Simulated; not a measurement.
Species: arsenic atom, As, charge 0, multiplicity 4.

Quantity: ionisation energy (to the triplet state of charge +1; each state is the SCF solution reached for its spin), in eV. Correlated levels leave the core frozen unless marked. UHF or UKS for open shells. No spin-orbit coupling. The frozen core is the preceding noble-gas configuration, with the filled d and f shells of earlier blocks. No relativistic terms. Basis-set limits of correlation are two-point, X^-3; Hartree-Fock from the larger set.

| level | program | ionisation energy (eV) |
|---|---|---|
| HF/def2-SVPD | unnamed code | 9.46 |

Task: Predict the CCSD(T)/CBS(aug-cc-pVTZ,aug-cc-pVQZ) result.

Result: 9.97 eV, so HF/def2-SVPD differs from it by -0.51 eV.
